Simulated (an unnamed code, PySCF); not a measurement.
Molecule: trifluorosilane, sum formula SiHF$_{3}$, charge 0, multiplicity 1. 
Geometry from a B3LYP-D3(BJ)/def2-TZVP (unnamed code) optimisation:
```xyz
5

Si    -0.0378    -0.0056     0.3210
F     -0.6853     1.2966    -0.2933
F      1.4942    -0.0233    -0.0598
F     -0.7271    -1.2613    -0.3426
H     -0.2079    -0.0307     1.7674
```
Charge 0, spin multiplicity 1.


Quantity: enthalpy of formation at 298 K (from the atomisation energy, B3LYP-D3(BJ)/def2-TZVP harmonic zero-point and thermal terms from PySCF, and the atoms' enthalpies of formation in the G2/97 table, which holds older values for B and Si; no spin-orbit terms, and no core term in the frozen-core levels), in kcal/mol. Correlated levels leave the core frozen unless marked. Open shells are spin-unrestricted. Spin-orbit coupling is left out. Non-relativistic unless marked X2C. The coupled-cluster limit lacks core correlation, which all-electron functionals hold. Basis-set limits of correlation are two-point, X^-3; Hartree-Fock from the larger set (for Q and 5 zeta extrapolated as (X+1)exp(-9√X)).

```
level                            program  enthalpy of formation at 298 K (kcal/mol)
------------------------  --------------  -----------------------------------------
r2SCAN-D3(BJ)/def2-TZVPD  unnamed + dftd3                                     -283.2
PBE0/STO-3G                      unnamed                                     -215.4
```

Question: Predict the CCSD(T)/CBS(cc-pV(Q+d)Z,cc-pV(5+d)Z) result (unnamed code).

Answer: -291.3 kcal/mol
